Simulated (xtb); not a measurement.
Computed with GFN2-xTB (xtb 6.7.1).

```
xtb start.xyz --ohess tight --gfn 2 --chrg 0 --uhf 0 --iterations 400

# start.xyz
9

C      1.358127    -0.089435    -0.262993
C      0.246114    -0.104943     0.481980
C     -1.127940     0.120572    -0.057902
H      1.326709     0.092876    -1.332707
H      2.330895    -0.260587     0.187845
H      0.326719    -0.291891     1.550546
H     -1.583053     0.987138     0.431292
H     -1.123306     0.300991    -1.137527
H     -1.754266    -0.754721     0.139466
```

Output:

```
[...]
         3        2.0000           -0.5405670             -14.7096
         4        2.0000           -0.5051920             -13.7470
         5        2.0000           -0.4839364             -13.1686
         6        2.0000           -0.4759168             -12.9504
         7        2.0000           -0.4463998             -12.1472
         8        2.0000           -0.4284287             -11.6581
         9        2.0000           -0.3968693             -10.7994 (HOMO)
        10                         -0.1963290              -5.3424 (LUMO)
        11                          0.1232112               3.3527
        12                          0.1379275               3.7532
        13                          0.1814925               4.9387
        14                          0.2010171               5.4700
       ...                                ...                  ...
        18                          0.6294174              17.1273
      -------------------------------------------------------------
                  HL-Gap            0.2005403 Eh            5.4570 eV
             Fermi-level           -0.2965992 Eh           -8.0709 eV


         :::::::::::::::::::::::::::::::::::::::::::::::::::::
         ::                     SUMMARY                     ::
         :::::::::::::::::::::::::::::::::::::::::::::::::::::
         :: total energy              -9.442265370327 Eh    ::
         :: gradient norm              0.000097230742 Eh/a0 ::
         :: HOMO-LUMO gap              5.456978845153 eV    ::
         ::.................................................::
         :: SCC energy                -9.618158237267 Eh    ::
         :: -> isotropic ES            0.002197896148 Eh    ::
         :: -> anisotropic ES          0.002958521019 Eh    ::
         :: -> anisotropic XC          0.008540844515 Eh    ::
         :: -> dispersion             -0.003165330655 Eh    ::
         :: repulsion energy           0.175892866940 Eh    ::
         :: add. restraining           0.000000000000 Eh    ::
         :: total charge               0.000000000000 e     ::
         :::::::::::::::::::::::::::::::::::::::::::::::::::::

           -------------------------------------------------
          |                Numerical Hessian                |
           -------------------------------------------------
step length          :   0.00500
SCC accuracy         :   0.30000
Hessian scale factor :   1.00000
frozen atoms in %    :   0.00000    0
RMS gradient         :   0.00010
estimated CPU  time      0.00 min
estimated wall time      0.00 min

writing file <hessian>.

 projected vibrational frequencies (cm⁻¹)
eigval :       -0.00    -0.00    -0.00    -0.00     0.00     0.00
eigval :      166.76   424.95   580.99   893.70   934.34   977.40
eigval :     1015.32  1049.72  1169.90  1290.91  1396.11  1420.57
eigval :     1477.84  1486.02  1726.01  2997.74  3012.14  3038.93
eigval :     3052.97  3096.55  3123.43
           -------------------------------------------------
          |                Property Printout                |
           -------------------------------------------------

    * Orbital Energies and Occupations

         #    Occupation            Energy/Eh            Energy/eV
      -------------------------------------------------------------
         1        2.0000           -0.6161399             -16.7660
         2        2.0000           -0.5867844             -15.9672
         3        2.0000           -0.5405671             -14.7096
         4        2.0000           -0.5051920             -13.7470
         5        2.0000           -0.4839364             -13.1686
         6        2.0000           -0.4759168             -12.9504
         7        2.0000           -0.4463999             -12.1472
         8        2.0000           -0.4284287             -11.6581
         9        2.0000           -0.3968693             -10.7994 (HOMO)
        10                         -0.1963290              -5.3424 (LUMO)
        11                          0.1232112               3.3527
        12                          0.1379275               3.7532
        13                          0.1814925               4.9387
        14                          0.2010171               5.4700
        15                          0.2219084               6.0384
        16                          0.2405326               6.5452
        17                          0.4281471              11.6505
        18                          0.6294174              17.1273
      -------------------------------------------------------------
                  HL-Gap            0.2005403 Eh            5.4570 eV
             Fermi-level           -0.2965992 Eh           -8.0709 eV

     #   Z          covCN         q      C6AA      α(0)
     1   6 C        2.837    -0.096    30.414     9.038
     2   6 C        2.883    -0.024    28.598     8.767
     3   6 C        3.756    -0.104    22.539     6.769
     4   1 H        0.926     0.034     2.524     2.485
     5   1 H        0.926     0.032     2.561     2.503
     6   1 H        0.925     0.029     2.602     2.523
     7   1 H        0.925     0.044     2.398     2.422
     8   1 H        0.925     0.041     2.430     2.438
     9   1 H        0.925     0.044     2.398     2.422

 Mol. C6AA /au·bohr⁶  :        627.067919
 Mol. C8AA /au·bohr⁸  :      13619.331715
 Mol. α(0) /au        :         39.365359

Wiberg/Mayer (AO) data.
largest (>0.10) Wiberg bond orders for each atom

 ---------------------------------------------------------------------------
     #   Z sym  total        # sym  WBO       # sym  WBO       # sym  WBO
 ---------------------------------------------------------------------------
     1   6 C    3.992 --     2 C    1.978     5 H    0.978     4 H    0.976
     2   6 C    3.992 --     1 C    1.978     3 C    1.040     6 H    0.968
     3   6 C    3.997 --     2 C    1.040     8 H    0.986     9 H    0.971
                             7 H    0.971
     4   1 H    0.999 --     1 C    0.976
     5   1 H    0.999 --     1 C    0.978
     6   1 H    0.999 --     2 C    0.968
     7   1 H    0.998 --     3 C    0.971
     8   1 H    0.998 --     3 C    0.986
     9   1 H    0.998 --     3 C    0.971
 ---------------------------------------------------------------------------

Topologies differ in total number of bonds
Writing topology from bond orders to xtbtopo.mol

molecular dipole:
                 x           y           z       tot (Debye)
 q only:       -0.157       0.015       0.005
   full:       -0.178       0.014       0.018       0.455
molecular quadrupole (traceless):
                xx          xy          yy          xz          yz          zz
 q only:        0.338      -0.081      -0.455       0.004      -0.100       0.117
  q+dip:        0.713      -0.184      -1.800      -0.431      -0.457       1.087
   full:        0.389      -0.114      -0.964      -0.147      -0.252       0.575

           -------------------------------------------------
          |                Geometry Summary                 |
           -------------------------------------------------

      molecular mass/u    :       42.0798522
   center of mass at/Å    :        0.1252678      -0.0193460       0.0418900
  moments of inertia/u·Å² :        0.1073387E+02   0.5341971E+02   0.6103710E+02
rotational constants/cm⁻¹ :        0.1570508E+01   0.3155695E+00   0.2761866E+00

 * 7 selected distances

     #   Z          #   Z                                           value/Å
     1   6 C        2   6 C                                       1.3192948 (max)
     1   6 C        4   1 H                                       1.0780896
     1   6 C        5   1 H                                       1.0767663 (min)
     2   6 C        6   1 H                                       1.0829055
     3   6 C        7   1 H                                       1.0898932
     3   6 C        8   1 H                                       1.0872075
     3   6 C        9   1 H                                       1.0898933

 * 2 distinct bonds (by element types)

   Z      Z             #   av. dist./Å        max./Å        min./Å
   1 H    6 C           6     1.0841259     1.0898933     1.0767663
   6 C    6 C           1     1.3192948     1.3192948     1.3192948
Molecule has the following symmetry elements: (sigma)
It seems to be the Cs point group

           -------------------------------------------------
          |               Frequency Printout                |
           -------------------------------------------------
 projected vibrational frequencies (cm⁻¹)
eigval :       -0.00    -0.00    -0.00    -0.00     0.00     0.00
eigval :      166.76   424.95   580.99   893.70   934.34   977.40
eigval :     1015.32  1049.72  1169.90  1290.91  1396.11  1420.57
eigval :     1477.84  1486.02  1726.01  2997.74  3012.14  3038.93
eigval :     3052.97  3096.55  3123.43
 reduced masses (amu)
   1:  6.80   2: 10.05   3:  9.68   4:  9.87   5:  9.33   6:  7.09   7:  2.56   8:  7.11
   9:  3.34  10:  4.03  11:  3.23  12:  6.74  13:  1.74  14:  4.29  15:  6.97  16:  2.96
  17:  2.67  18:  2.84  19:  1.58  20:  1.66  21: 11.14  22:  1.93  23:  1.49  24:  1.68
  25:  1.84  26:  1.55  27:  2.07
 IR intensities (km·mol⁻¹)
   1:  0.03   2:  0.01   3:  0.06   4:  0.06   5:  0.05   6:  0.11   7:  0.63   8:  0.66
   9:  2.98  10: 15.89  11:  0.57  12: 12.08  13: 15.81  14:  0.32  15:  4.87  16:  2.70
  17:  1.19  18:  8.06  19:  4.49  20:  5.63  21: 17.67  22: 31.45  23: 28.84  24:  2.74
  25: 69.03  26: 27.43  27: 61.25
 Raman intensities (Ä⁴*amu⁻¹)
   1:  0.00   2:  0.00   3:  0.00   4:  0.00   5:  0.00   6:  0.00   7:  0.00   8:  0.00
   9:  0.00  10:  0.00  11:  0.00  12:  0.00  13:  0.00  14:  0.00  15:  0.00  16:  0.00
  17:  0.00  18:  0.00  19:  0.00  20:  0.00  21:  0.00  22:  0.00  23:  0.00  24:  0.00
  25:  0.00  26:  0.00  27:  0.00
 output can be read by thermo (or use thermo option).
 writing <g98.out> molden fake output.
 recommended (thermochemical) frequency scaling factor: 1.0
           -------------------------------------------------
          |             Thermodynamic Functions             |
           -------------------------------------------------

cs  symmetry found (for desy threshold:  0.10E+00) used in thermo

          ...................................................
          :                      SETUP                      :
          :.................................................:
          :  # frequencies                          21      :
          :  # imaginary freq.                       0      :
          :  linear?                             false      :
          :  only rotor calc.                    false      :
          :  symmetry                               cs      :
          :  rotational number                       1      :
          :  scaling factor                  1.0000000      :
          :  rotor cutoff                   50.0000000 cm⁻¹ :
          :  imag. cutoff                  -20.0000000 cm⁻¹ :
          :.................................................:

    mode    ω/cm⁻¹     T·S(HO)/kcal·mol⁻¹    T·S(FR)/kcal·mol⁻¹   T·S(vib)
   ------------------------------------------------------------------------
       1    166.76    -0.73692 ( 99.20%)    -0.69900 (  0.80%)    -0.73662
   ------------------------------------------------------------------------

   temp. (K)  partition function   enthalpy   heat capacity  entropy
                                   cal/mol     cal/K/mol   cal/K/mol   J/K/mol
 298.15  VIB   2.34                  838.807      7.195      4.501
         ROT  0.143E+05              888.752      2.981     21.994
         INT  0.334E+05             1727.560     10.176     26.495
         TR   0.264E+27             1481.254      4.968     37.121
         TOT                        3208.8137    15.1442    63.6162   266.1704

       T/K    H(0)-H(T)+PV         H(T)/Eh          T*S/Eh         G(T)/Eh
   ------------------------------------------------------------------------
    298.15    0.511357E-02    0.833283E-01    0.302261E-01    0.531022E-01
   ------------------------------------------------------------------------

         :::::::::::::::::::::::::::::::::::::::::::::::::::::
         ::                  THERMODYNAMIC                  ::
         :::::::::::::::::::::::::::::::::::::::::::::::::::::
         :: total free energy          -9.389163189554 Eh   ::
         ::.................................................::
         :: total energy               -9.442265370327 Eh   ::
         :: zero point energy           0.078214742448 Eh   ::
         :: G(RRHO) w/o ZPVE           -0.025112561675 Eh   ::
         :: G(RRHO) contrib.            0.053102180773 Eh   ::
         :::::::::::::::::::::::::::::::::::::::::::::::::::::

optimized geometry written to: xtbopt.xyz

           -------------------------------------------------
          | TOTAL ENERGY               -9.442265370327 Eh   |
          | TOTAL ENTHALPY             -9.358937057726 Eh   |
          | TOTAL FREE ENERGY          -9.389163189554 Eh   |
          | GRADIENT NORM               0.000097214673 Eh/α |
          | HOMO-LUMO GAP               5.456979096234 eV   |
           -------------------------------------------------

------------------------------------------------------------------------
```

Cost: roughly 0.19 core-seconds.
